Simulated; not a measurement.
Input file for the program: R-RI-MP2/aug-cc-pVQZ on H2O (SMILES O). Files ending in .json are basis or fitting sets from the Basis Set Exchange.

Input:
```yaml
crystal:
  periodic: [false, false, false]
  atoms:
    - {symbol: O, position_ang: [-0.31721363, 0.59981417, 3.45196668]}
    - {symbol: H, position_ang: [0.05647953, 0.04445747, 4.14515227]}
    - {symbol: H, position_ang: [-1.22197327, 0.78529869, 3.72688558]}
basis:
  gaussian:
    orbitals: aug-cc-pVQZ
    fitting: {mean_field: def2-universal-JKFIT, correlation: aug-cc-pVQZ-RIFIT.json}
magnetization: {spin_polarized: false}
correlation: {method: mp2, electrons: outside_noble_gas}
scf: {lower_state_search: off}
```

The log:

```
WARN dft: RAYON_NUM_THREADS=1 ignored (pool sized by the plan → 1); use --threads N
Functional definition: HF
these checks for a lower state are left out or cut short: stability, starts, cluster_reference, orbital_swaps, neighbouring_geometries, increment
integrals: 0.06 GiB planned
113 factors; integrals over basis functions are off by at most 2.3e0 eV
328 factors; integrals over basis functions are off by at most 5.9e-1 eV
mean field: 0.16 GiB planned
mean field evaluation 1: about -2067.9631 eV, gradient 3.4e1 eV
mean field evaluation 2: about -2069.1095 eV, gradient 2.3e1 eV
mean field evaluation 4: about -2069.8469 eV, gradient 3.4e-1 eV
mean field evaluation 8: about -2069.8475 eV, gradient 1.1e-6 eV
mean field -2069.84747572 eV, -76.0654917396 hartree, gradient 1.1e-6 eV, S^2 0.000000; 0 other end points of the search recorded, 0 dependent functions left out
1 core orbitals not correlated
reference -2069.84747572 eV, -76.0654917396 hartree; 4, 4 occupied and 167, 167 virtual orbitals, 328 factors
second order -7.78903821 eV of doubles, -0.00000000 eV of singles
Total energy: -2077.63651393 eV, -76.3517336143 hartree
Checks for a lower state left out: stability, starts, cluster_reference, orbital_swaps, neighbouring_geometries, increment
```

The run converged.

Cost: very roughly 0.4 core-seconds.
